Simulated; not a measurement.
Input file:

```yaml
crystal:
  periodic: [false, false, false]
  atoms:
    - {symbol: H, position_ang: [-2.291207, 0.000000, 0.000000]}
    - {symbol: H, position_ang: [-1.142207, 0.000000, 0.000000]}
    - {symbol: B, position_ang: [0.189793, 0.000000, 0.000000]}
    - {symbol: H, position_ang: [0.698866, 0.000000, 1.077008]}
    - {symbol: H, position_ang: [0.698866, 0.000000, -1.077008]}
basis:
  gaussian: {orbitals: aug-cc-pVTZ}
magnetization: {spin_polarized: false, initial_magnetization: 1}
correlation: {method: fci, electrons: all}
output: {forces: true}
```

```sh
$ dft run in.yaml --threads 1 --pin off --events-out ev --progress --plain --max-ram 2393MiB
```

How does this run end?

Out of memory. The input was made wrong on purpose (too large for memory), so the run isn't a sound calculation of what was asked.
```
1560 factors; integrals over basis functions are off by at most 2.5e-7 eV
mean field evaluation 1: about -730.1085 eV, gradient 1.0e1 eV
mean field evaluation 2: about -730.1085 eV, gradient 1.0e1 eV
mean field evaluation 4: about -731.0175 eV, gradient 1.2e0 eV
mean field evaluation 8: about -731.0668 eV, gradient 9.9e-2 eV
mean field -731.06699060 eV, -26.8662163695 hartree, gradient 3.0e-6 eV, S^2 0.750000; 0 other end points of the search recorded, 0 dependent functions left out
mean field evaluation 16: about -730.9735 eV, gradient 3.4e0 eV
reference -731.06699060 eV, -26.8662163695 hartree; 5, 4 occupied and 133, 134 virtual orbitals, 1560 factors
Error: with the densities for the forces the run needs 28.88 GiB of the host's memory, and 2.33 GiB are given
refused for memory
```

The run behind this (5 atoms in its input) lasted 5.5 s of wall time on one thread of Arm Neoverse N1. The machine was shared, so the time is rough. The program was a development build.
